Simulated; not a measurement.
Program: an electronic-structure code.

input.yaml

```yaml
crystal:
  periodic: [false, false, false]
  atoms:
    - { symbol: Al, position_ang: [-0.002364, 0.031525, 0.029185] }
    - { symbol: "N", position_ang: [-0.008738, -0.000162, 1.805232] }
    - { symbol: H, position_ang: [-0.831059, -0.04019, 2.397264] }
    - { symbol: H, position_ang: [0.825524, 0.02377, 2.381724] }
    - { symbol: H, position_ang: [1.431406, 0.097151, -0.658815] }
    - { symbol: C, position_ang: [-1.695307, -0.019652, -0.953241] }
    - { symbol: H, position_ang: [-2.259478, -0.943914, -0.741521] }
    - { symbol: H, position_ang: [-2.351726, 0.821341, -0.672187] }
    - { symbol: H, position_ang: [-1.543959, 0.03013, -2.04334] }
basis:
  gaussian: { orbitals: def2-SVP }
hamiltonian:
  xc: pbe0
md:
  timestep: 0.25
  n_steps: 25
  ensemble: nvt
  temperature: 300.0
  initial_velocities: maxwell_boltzmann
  seed: 919400
  nose_hoover: { tau: 100.0, chain_length: 1 }
  masses: [{ species: H, mass: 2.014 }]
```

Run as:

```bash
$ dft run input.yaml --threads 1 --pin off --max-ram 2048MiB --backend cpu --events-out ev --progress --plain --runs-dir out
```

Task: What happens when this is run?

Result: The input was rejected before any iteration.

```
Error: YAML parse error: error: line 20 column 13: unknown variant `nvt`, expected one of nve, nve_milne, nvt_langevin, nvt_nose_hoover, npt_langevin
  --> <input>:20:13
   |
18 |   timestep: 0.25
19 |   n_steps: 25
20 |   ensemble: nvt
   |             ^ unknown variant `nvt`, expected one of nve, nve_milne, nvt_langevin, nvt_nose_hoover, npt_langevin
21 |   temperature: 300.0
22 |   initial_velocities: maxwell_boltzmann
```

Time and hardware: the PBE0/def2-SVP dynamics run behind this (9 atoms in its input) lasted 0.02 s of wall time on one thread of Arm Neoverse V1. The host was shared, and the program was a development build.
